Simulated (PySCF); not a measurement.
# HNO (nitroxyl) at CISD/STO-6G

What is the energy change on altering one bond length of HNO (nitroxyl) at CISD/STO-6G? The job is set up through a Python script.

The calculation is run with PySCF 2.14.0.

10 further runs of the same task are left out: 1 that didn't finish, 9 set aside as unsound or not needed.

## (1) The system as given

The species is HNO (3 atoms), meant as a singlet with charge 0. SMILES: `N=O`. The shape is that of a PBE0-D4/def2-TZVP optimisation.

Bond lengths: N1–O2 1.190 Å, N1–H3 1.063 Å. Angles: O2–N1–H3 108.9°.

## (2) The energy at CISD/STO-6G

Input file mol.xyz:

```xyz
3

N     -0.283700     0.312790    -0.117160
O      0.755300     0.397200     0.456500
H     -0.471600    -0.709980    -0.339350
```

Input file job.py:

```python
# nitroxyl
from pyscf import gto, scf, ci

mol = gto.Mole()
mol.atom = 'mol.xyz'
mol.verbose = 3
mol.spin = 0
mol.max_memory = 1860
mol.basis = 'sto-6g'
mol.charge = 0
mol.build()

calc0 = scf.RHF(mol)
calc0.conv_tol = 1e-10
calc0.kernel()
if not calc0.converged:
    calc0 = calc0.newton().run(calc0.mo_coeff, calc0.mo_occ)

cisd = ci.CISD(calc0, frozen=2)
cisd.kernel()
e_tot = cisd.e_tot
print('E(%s) = %.9f' % ('CISD', e_tot))
```

On the command line:

```console
OMP_NUM_THREADS=1 python job.py
```

The log of the run:

```text
converged SCF energy = -129.294865860362
E(RCISD) = -129.4308504174104  E_corr = -0.1359845570488103
E(CISD) = -129.430850417
```

Wall time 0.76 s (1 thread of Arm Neoverse V1, shared host); peak memory 0.1 GiB.

## (3) The distorted shape, same level

Input file run.py:

```python
from pyscf import gto, ci

molecule = gto.M(
    atom='''
N     -0.110016     2.910411     0.282457
O      1.853409     3.069922     1.366518
H     -0.891195    -1.341668    -0.641279
''',
    unit='bohr',
    verbose=3,
    basis='sto-6g',
    charge=0,
    max_memory=1860,
)

mf = molecule.RHF()
mf.conv_tol = 1e-10
mf.kernel()
if not mf.converged:
    mf = mf.newton().run(mf.mo_coeff, mf.mo_occ)

cisd = ci.CISD(mf, frozen=2)
cisd.kernel()
etot = cisd.e_tot
print('E(%s) = %.9f' % ('CISD', etot))
```

On the command line:

```console
OMP_NUM_THREADS=1 python run.py
```

The log of the run:

```text
converged SCF energy = -129.055652131317
E(RCISD) = -129.3233388703765  E_corr = -0.2676867390597517
E(CISD) = -129.323338870
```

Run time: 0.87 s. Hardware: 1 thread of Arm Neoverse V1, shared host; peak memory 0.12 GiB.

## (4) Results

At CISD/STO-6G, 2 core orbitals frozen:

```
                                                         quantity          value
                                        first shape: total energy  -129.43085 Eh
                first shape: dipole moment (Hartree–Fock density)         1.45 D
                 first shape: HOMO energy (Hartree–Fock orbitals)       -9.05 eV
                 first shape: LUMO energy (Hartree–Fock orbitals)        6.07 eV
               first shape: HOMO–LUMO gap (Hartree–Fock orbitals)       15.12 eV
         first shape: correlation energy (2 core orbitals frozen)     -136.0 mEh
                                    distorted shape: total energy  -129.32334 Eh
            distorted shape: dipole moment (Hartree–Fock density)         0.80 D
             distorted shape: HOMO energy (Hartree–Fock orbitals)       -5.37 eV
             distorted shape: LUMO energy (Hartree–Fock orbitals)        2.42 eV
           distorted shape: HOMO–LUMO gap (Hartree–Fock orbitals)        7.79 eV
     distorted shape: correlation energy (2 core orbitals frozen)     -267.7 mEh
energy change with the N1–H3 bond stretched from 1.063 to 2.339 Å       2.926 eV
```

One bond (distorted shape) is far stretched, which a spin-restricted single reference describes badly; a broken-symmetry solution may lie lower. With the N1–H3 bond stretched from 1.063 to 2.339 Å the energy rises by 2.93 eV (282 kJ/mol). The first shape isn't relaxed at this level, so the change isn't measured from a minimum. A restricted reference can't describe the breaking bond well at this length. The minimal basis adds a large error of its own.
